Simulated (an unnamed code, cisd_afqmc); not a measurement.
System: AlH₃, charge 0, singlet. AlH3 (SMILES [AlH3]).
wB97X-D3(BJ)/def2-SVP geometry:
```xyz
4

Al     0.0000     0.0000     0.0000
H      0.8897     0.9762    -0.8794
H      0.3880    -0.2805     1.5128
H     -1.2777    -0.6958    -0.6334
```
Charge 0, spin multiplicity 1.

Total energies in cc-pV(T+d)Z, 6 correlated electrons, 5 frozen orbitals. UHF or UKS for unpaired electrons; spin-orbit terms are left out. Cores are frozen in correlated methods. No relativity. The Monte Carlo rows (phaseless AFQMC, CISD trial, step 0.005/hartree) carry one-sigma bars that omit the constraint's bias. Outlying blocks are dropped, and bars are widened where a walk drifts. Over all cases where full CI ran beside it in this data, AFQMC minus full CI had a median of +0.1 mEh and passed +0.4 mEh in a tenth of the cases.

```
method         program         energy (Eh)  minus AFQMC/CISD (mEh)
----------  ----------  ------------------  ----------------------
HF             unnamed          -243.64595             119.4 ± 0.1
MP2            unnamed          -243.73974              25.6 ± 0.1
CCSD           unnamed          -243.76337               2.0 ± 0.1
CCSD(T)        unnamed          -243.76494               0.4 ± 0.1
AFQMC/CISD  cisd_afqmc  -243.7653 ± 0.0001                     0.0
```

The unnamed code is a quantum-chemistry and plane-wave program.
